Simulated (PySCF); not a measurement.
PySCF input for sulfur dioxide anion (O2S), SMILES O=S=O (connectivity only; charge and spin as stated), charge -1, multiplicity 2, PBE/def2-TZVPD. Geometry: r2SCAN-D4/def2-TZVPD. The spin state was assumed, not searched.

```python
import numpy as np
from pyscf import gto, scf, dft, lo
from pyscf.data import radii
from pyscf.prop.polarizability import uks as pol

mol = gto.M(
    atom='''
    O     0.00000000   -1.27070334   -0.41184750
    S     0.00000000    0.00000000    0.41184750
    O     0.00000000    1.27070334   -0.41184750
    ''',
    basis='def2-TZVPD',
    charge=-1,
    spin=1,
    max_memory=1600,
    verbose=4,
)
mf = dft.UKS(mol, xc='pbe').density_fit(auxbasis='def2-universal-jkfit')
mf.grids.level = 3
mf.conv_tol = 1e-10
mf.max_cycle = 100
mf.kernel()
fine, coarse = mf.grids, dft.Grids(mol).set(level=1).build(with_non0tab=True)
for _ in range(3):  # follow internal instabilities
    mf.grids = coarse
    mo, _, stable, _ = mf.stability(return_status=True, nroots=4)
    mf.grids = fine
    if stable:
        break
    mf.kernel(mf.make_rdm1(mo, mf.mo_occ))
mf.analyze()

# [left out here: the lines that compute and print the populations, bond orders and multipoles]
```

Output:

```
PySCF version 2.14.0

[INPUT] verbose = 4
[INPUT] num. atoms = 3
[INPUT] num. electrons = 33
[INPUT] charge = -1
[INPUT] spin (= nelec alpha-beta = 2S) = 1
[INPUT] symmetry False subgroup None
[INPUT] Mole.unit = angstrom
[INPUT] Symbol           X                Y                Z      unit          X                Y                Z       unit  Magmom
[INPUT]  1 O      0.000000000000  -1.270703340000  -0.411847500000 AA    0.000000000000  -2.401281298170  -0.778278980087 Bohr   0.0
[INPUT]  2 S      0.000000000000   0.000000000000   0.411847500000 AA    0.000000000000   0.000000000000   0.778278980087 Bohr   0.0
[INPUT]  3 O      0.000000000000   1.270703340000  -0.411847500000 AA    0.000000000000   2.401281298170  -0.778278980087 Bohr   0.0

nuclear repulsion = 102.78518572898
number of shells = 44
number of NR pGTOs = 182
number of NR cGTOs = 126
basis = def2-TZVPD
ecp = {}


[settings echo left out]
init E= -548.805761694227
  alpha nocc = 17  HOMO = -0.187255549080362  LUMO = -0.036461050282436
  beta  nocc = 16  HOMO = -0.346284218053036  LUMO = -0.187255549080376

WARN: HOMO -0.187255549080362 >= LUMO -0.187255549080376

cycle= 1 E= -548.162574791513  delta_E= 0.643  |g|= 0.868  |ddm|=  1.2
  alpha nocc = 17  HOMO = 0.150541883681216  LUMO = 0.168373191522491
  beta  nocc = 16  HOMO = 0.155553649941845  LUMO = 0.16296478604298
  HOMO = 0.155553649942  LUMO = 0.162964786043  gap/eV = 0.20167
cycle= 2 E= -543.164726098512  delta_E=    5  |g|= 2.85  |ddm|= 18.7
  alpha nocc = 17  HOMO = -0.0128942739818427  LUMO = 0.120261484942988
  beta  nocc = 16  HOMO = -0.116542984973077  LUMO = 0.0246472531859752
  HOMO = -0.0128942739818  LUMO = 0.024647253186  gap/eV = 1.02156
cycle= 3 E= -548.419386485146  delta_E= -5.25  |g|= 0.213  |ddm|= 18.6
  alpha nocc = 17  HOMO = 0.0916989524659968  LUMO = 0.153113410253745
  beta  nocc = 16  HOMO = -0.0129959835877455  LUMO = 0.127465066132539
  HOMO = 0.091698952466  LUMO = 0.127465066133  gap/eV = 0.97325
cycle= 4 E= -548.436932240062  delta_E= -0.0175  |g|= 0.173  |ddm|= 0.651
  alpha nocc = 17  HOMO = 0.0755207001018903  LUMO = 0.150421149062366
  beta  nocc = 16  HOMO = -0.0247517587664106  LUMO = 0.112779956412086
  HOMO = 0.0755207001019  LUMO = 0.112779956412  gap/eV = 1.01388
cycle= 5 E= -548.449654552584  delta_E= -0.0127  |g|= 0.0333  |ddm|= 0.212
  alpha nocc = 17  HOMO = 0.079462823672479  LUMO = 0.15097782033465
  beta  nocc = 16  HOMO = -0.0215742944771246  LUMO = 0.116675246691958
  HOMO = 0.0794628236725  LUMO = 0.116675246692  gap/eV = 1.01260
cycle= 6 E= -548.450156983753  delta_E= -0.000502  |g|= 0.011  |ddm|= 0.0736
  alpha nocc = 17  HOMO = 0.0765389900257247  LUMO = 0.150027055554614
  beta  nocc = 16  HOMO = -0.024582100036049  LUMO = 0.113841872173357
  HOMO = 0.0765389900257  LUMO = 0.113841872173  gap/eV = 1.01506
cycle= 7 E= -548.450222460374  delta_E= -6.55e-05  |g|= 0.00162  |ddm|= 0.0244
  alpha nocc = 17  HOMO = 0.076132276014711  LUMO = 0.149861703919055
  beta  nocc = 16  HOMO = -0.0249493958113914  LUMO = 0.113475445443348
  HOMO = 0.0761322760147  LUMO = 0.113475445443  gap/eV = 1.01616
cycle= 8 E= -548.45022361506  delta_E= -1.15e-06  |g|= 0.000604  |ddm|= 0.00193
  alpha nocc = 17  HOMO = 0.0760832055477181  LUMO = 0.149862170710879
  beta  nocc = 16  HOMO = -0.0249910981157894  LUMO = 0.113435827633209
  HOMO = 0.0760832055477  LUMO = 0.113435827633  gap/eV = 1.01642
cycle= 9 E= -548.45022379298  delta_E= -1.78e-07  |g|= 4.28e-05  |ddm|= 0.000684
  alpha nocc = 17  HOMO = 0.076086414892373  LUMO = 0.149871431277732
  beta  nocc = 16  HOMO = -0.0249877395688887  LUMO = 0.113439255911853
  HOMO = 0.0760864148924  LUMO = 0.113439255912  gap/eV = 1.01642
cycle= 10 E= -548.450223794605  delta_E= -1.63e-09  |g|= 1.53e-05  |ddm|= 0.000132
  alpha nocc = 17  HOMO = 0.0760913229023146  LUMO = 0.149872657179677
  beta  nocc = 16  HOMO = -0.0249811636940026  LUMO = 0.113444569363025
  HOMO = 0.0760913229023  LUMO = 0.113444569363  gap/eV = 1.01643
cycle= 11 E= -548.450223794799  delta_E= -1.94e-10  |g|= 3.2e-06  |ddm|= 4.69e-05
  alpha nocc = 17  HOMO = 0.0760909230864684  LUMO = 0.149872372628187
  beta  nocc = 16  HOMO = -0.0249814506126149  LUMO = 0.113444218229796
  HOMO = 0.0760909230865  LUMO = 0.11344421823  gap/eV = 1.01643
cycle= 12 E= -548.450223794803  delta_E= -4.55e-12  |g|= 5.4e-07  |ddm|= 7.2e-06
  alpha nocc = 17  HOMO = 0.0760906943170596  LUMO = 0.149872230533208
  beta  nocc = 16  HOMO = -0.0249816546728583  LUMO = 0.113444011604181
  HOMO = 0.0760906943171  LUMO = 0.113444011604  gap/eV = 1.01644
Extra cycle  E= -548.450223794802  delta_E= 1.02e-12  |g|= 6.02e-07  |ddm|= 2.72e-06
converged SCF energy = -548.450223794802  <S^2> = 0.75270778  2S+1 = 2.002706
tot grids = 16680
uhf_internal: lowest eigs of H = [0.33874156 0.34428939 0.34907526 0.35081099]
<class 'pyscf.df.df_jk.DFUKS'> wavefunction is stable in the internal stability analysis
**** SCF Summaries ****
[...]
spin_pop of  1 S 4f+0      0.00001
spin_pop of  1 S 4f+1     -0.00002
spin_pop of  1 S 4f+2     -0.00011
spin_pop of  1 S 4f+3     -0.00010
spin_pop of  2 O 1s       -0.00000
spin_pop of  2 O 2s        0.00262
spin_pop of  2 O 3s       -0.00022
spin_pop of  2 O 4s       -0.00007
spin_pop of  2 O 5s       -0.00003
spin_pop of  2 O 6s       -0.00003
spin_pop of  2 O 2px       0.22214
spin_pop of  2 O 2py       0.00035
spin_pop of  2 O 2pz       0.00041
spin_pop of  2 O 3px       0.00266
spin_pop of  2 O 3py      -0.00020
spin_pop of  2 O 3pz      -0.00030
spin_pop of  2 O 4px       0.00049
spin_pop of  2 O 4py       0.00010
spin_pop of  2 O 4pz       0.00003
spin_pop of  2 O 5px       0.00115
spin_pop of  2 O 5py      -0.00004
spin_pop of  2 O 5pz      -0.00002
spin_pop of  2 O 3dxy     -0.00007
spin_pop of  2 O 3dyz     -0.00004
spin_pop of  2 O 3dz^2    -0.00003
spin_pop of  2 O 3dxz     -0.00008
spin_pop of  2 O 3dx2-y2   -0.00000
spin_pop of  2 O 4dxy     -0.00000
spin_pop of  2 O 4dyz     -0.00002
spin_pop of  2 O 4dz^2     0.00002
spin_pop of  2 O 4dxz      0.00042
spin_pop of  2 O 4dx2-y2    0.00002
spin_pop of  2 O 5dxy      0.00013
spin_pop of  2 O 5dyz      0.00003
spin_pop of  2 O 5dz^2    -0.00002
spin_pop of  2 O 5dxz      0.00149
spin_pop of  2 O 5dx2-y2   -0.00003
spin_pop of  2 O 4f-3     -0.00002
spin_pop of  2 O 4f-2      0.00000
spin_pop of  2 O 4f-1     -0.00000
spin_pop of  2 O 4f+0     -0.00000
spin_pop of  2 O 4f+1     -0.00000
spin_pop of  2 O 4f+2     -0.00001
spin_pop of  2 O 4f+3      0.00001
 ** Mulliken Spin Density (per atom)  **
spin density of  0 O =      0.23081
spin density of  1 S =      0.53837
spin density of  2 O =      0.23081
 ** Mulliken pop alpha/beta on meta-lowdin orthogonal AOs **
 ** Mulliken pop       alpha | beta **
pop of  0 O 1s        0.99997 | 0.99997
pop of  0 O 2s        0.91153 | 0.90891
pop of  0 O 3s        0.00636 | 0.00659
pop of  0 O 4s        0.00395 | 0.00402
pop of  0 O 5s        0.00249 | 0.00252
pop of  0 O 6s        0.00076 | 0.00078
pop of  0 O 2px       0.96102 | 0.73888
pop of  0 O 2py       0.77529 | 0.77494
pop of  0 O 2pz       0.84808 | 0.84767
pop of  0 O 3px       0.00618 | 0.00352
pop of  0 O 3py       0.00312 | 0.00332
pop of  0 O 3pz       0.00327 | 0.00357
pop of  0 O 4px       0.00056 | 0.00007
pop of  0 O 4py       0.00111 | 0.00101
pop of  0 O 4pz       0.00074 | 0.00071
pop of  0 O 5px       0.00134 | 0.00019
pop of  0 O 5py       0.00083 | 0.00088
pop of  0 O 5pz       0.00046 | 0.00048
pop of  0 O 3dxy      0.00138 | 0.00144
pop of  0 O 3dyz      0.00392 | 0.00395
pop of  0 O 3dz^2     0.00161 | 0.00164
pop of  0 O 3dxz      0.00085 | 0.00094
pop of  0 O 3dx2-y2    0.00224 | 0.00224
pop of  0 O 4dxy      0.00004 | 0.00004
pop of  0 O 4dyz      0.00061 | 0.00063
pop of  0 O 4dz^2     0.00028 | 0.00026
pop of  0 O 4dxz      0.00070 | 0.00028
pop of  0 O 4dx2-y2    0.00039 | 0.00038
pop of  0 O 5dxy      0.00060 | 0.00047
pop of  0 O 5dyz      0.00039 | 0.00036
pop of  0 O 5dz^2     0.00023 | 0.00025
pop of  0 O 5dxz      0.00160 | 0.00011
pop of  0 O 5dx2-y2    0.00037 | 0.00040
pop of  0 O 4f-3      0.00010 | 0.00012
pop of  0 O 4f-2      0.00011 | 0.00011
pop of  0 O 4f-1      0.00021 | 0.00021
pop of  0 O 4f+0      0.00010 | 0.00010
pop of  0 O 4f+1      0.00001 | 0.00001
pop of  0 O 4f+2      0.00028 | 0.00029
pop of  0 O 4f+3      0.00010 | 0.00009
pop of  1 S 1s        0.99999 | 0.99999
pop of  1 S 2s        0.99980 | 0.99980
pop of  1 S 3s        0.83834 | 0.83016
pop of  1 S 4s        0.02066 | 0.02056
pop of  1 S 5s        0.00117 | 0.00149
pop of  1 S 6s        0.00046 | 0.00059
pop of  1 S 2px       0.99995 | 0.99990
pop of  1 S 2py       0.99990 | 0.99990
pop of  1 S 2pz       0.99991 | 0.99991
pop of  1 S 3px       0.97362 | 0.47878
pop of  1 S 3py       0.37231 | 0.37236
pop of  1 S 3pz       0.56627 | 0.57899
pop of  1 S 4px       0.01565 | 0.00107
pop of  1 S 4py       0.01119 | 0.01151
pop of  1 S 4pz       0.00283 | 0.00288
pop of  1 S 5px       0.00254 | 0.00014
pop of  1 S 5py       0.00205 | 0.00201
pop of  1 S 5pz       0.00049 | 0.00047
pop of  1 S 6px       0.00124 | 0.00000
pop of  1 S 6py       0.00025 | 0.00026
pop of  1 S 6pz       0.00018 | 0.00020
pop of  1 S 7px       0.00062 | 0.00003
pop of  1 S 7py       0.00006 | 0.00006
pop of  1 S 7pz       0.00003 | 0.00003
pop of  1 S 3dxy      0.01927 | 0.02163
pop of  1 S 3dyz      0.01078 | 0.01116
pop of  1 S 3dz^2     0.01330 | 0.01533
pop of  1 S 3dxz      0.02518 | 0.00470
pop of  1 S 3dx2-y2    0.01707 | 0.01377
pop of  1 S 4dxy      0.00001 | 0.00002
pop of  1 S 4dyz      0.00100 | 0.00102
pop of  1 S 4dz^2     0.00015 | 0.00019
pop of  1 S 4dxz      0.00599 | 0.00006
pop of  1 S 4dx2-y2    0.00026 | 0.00034
pop of  1 S 5dxy      0.00049 | 0.00078
pop of  1 S 5dyz      0.00138 | 0.00144
pop of  1 S 5dz^2     0.00059 | 0.00076
pop of  1 S 5dxz      0.00603 | 0.00000
pop of  1 S 5dx2-y2    0.00070 | 0.00063
pop of  1 S 4f-3      0.00053 | 0.00067
pop of  1 S 4f-2      0.00012 | 0.00017
pop of  1 S 4f-1      0.00031 | 0.00030
pop of  1 S 4f+0      0.00011 | 0.00010
pop of  1 S 4f+1      0.00001 | 0.00003
pop of  1 S 4f+2      0.00053 | 0.00064
pop of  1 S 4f+3      0.00032 | 0.00042
pop of  2 O 1s        0.99997 | 0.99997
pop of  2 O 2s        0.91153 | 0.90891
pop of  2 O 3s        0.00636 | 0.00659
pop of  2 O 4s        0.00395 | 0.00402
pop of  2 O 5s        0.00249 | 0.00252
pop of  2 O 6s        0.00076 | 0.00078
pop of  2 O 2px       0.96102 | 0.73888
pop of  2 O 2py       0.77529 | 0.77494
pop of  2 O 2pz       0.84808 | 0.84767
pop of  2 O 3px       0.00618 | 0.00352
pop of  2 O 3py       0.00312 | 0.00332
pop of  2 O 3pz       0.00327 | 0.00357
pop of  2 O 4px       0.00056 | 0.00007
pop of  2 O 4py       0.00111 | 0.00101
pop of  2 O 4pz       0.00074 | 0.00071
pop of  2 O 5px       0.00134 | 0.00019
pop of  2 O 5py       0.00083 | 0.00088
pop of  2 O 5pz       0.00046 | 0.00048
pop of  2 O 3dxy      0.00138 | 0.00144
pop of  2 O 3dyz      0.00392 | 0.00395
pop of  2 O 3dz^2     0.00161 | 0.00164
pop of  2 O 3dxz      0.00085 | 0.00094
pop of  2 O 3dx2-y2    0.00224 | 0.00224
pop of  2 O 4dxy      0.00004 | 0.00004
pop of  2 O 4dyz      0.00061 | 0.00063
pop of  2 O 4dz^2     0.00028 | 0.00026
pop of  2 O 4dxz      0.00070 | 0.00028
pop of  2 O 4dx2-y2    0.00039 | 0.00038
pop of  2 O 5dxy      0.00060 | 0.00047
pop of  2 O 5dyz      0.00039 | 0.00036
pop of  2 O 5dz^2     0.00023 | 0.00025
pop of  2 O 5dxz      0.00160 | 0.00011
pop of  2 O 5dx2-y2    0.00037 | 0.00040
pop of  2 O 4f-3      0.00010 | 0.00012
pop of  2 O 4f-2      0.00011 | 0.00011
pop of  2 O 4f-1      0.00021 | 0.00021
pop of  2 O 4f+0      0.00010 | 0.00010
pop of  2 O 4f+1      0.00001 | 0.00001
pop of  2 O 4f+2      0.00028 | 0.00029
pop of  2 O 4f+3      0.00010 | 0.00009
In total            17.00000 | 16.00000
 [note: PySCF takes these on meta-Lowdin orbitals]
 ** Mulliken atomic charges   ( Nelec_alpha | Nelec_beta ) **
charge of  0O =     -0.85553  (     4.54317      4.31236 )
charge of  1S =      0.71105  (     7.91366      7.37529 )
charge of  2O =     -0.85553  (     4.54317      4.31236 )

WARN: System has nonzero charge -1; the dipole moment is origin-dependent.
Location of origin: [0. 0. 0.]

Dipole moment(X, Y, Z, Debye): -0.00000, -0.00000,  1.06245
Mulliken charges [-0.4659 -0.0681 -0.4659] spin [0.1763 0.6473 0.1763]
lowdin charges [-0.7061  0.4121 -0.7061] spin [0.2549 0.4902 0.2549]
meta_lowdin charges [-0.8555  0.7111 -0.8555] spin [0.2308 0.5384 0.2308]
bond order O1-S2: Mayer 1.454, Wiberg (Lowdin) 3.022
bond order O1-O3: Mayer 0.094, Wiberg (Lowdin) 0.593
bond order S2-O3: Mayer 1.454, Wiberg (Lowdin) 3.022
dipole / D [-0.     -0.      1.0624] traceless quadrupole (Buckingham) / D A [[ 4.7734 -0.      0.    ]
 [-0.     -7.2331  0.    ]
 [ 0.      0.      2.4597]]
ESP charges [-0.4163 -0.1674 -0.4163]
Isotropic polarizability 49.4122981461
Polarizability anisotropy 4.14747014699
```

Self-consistency was reached.

Cost: around 60 core-seconds (rough).
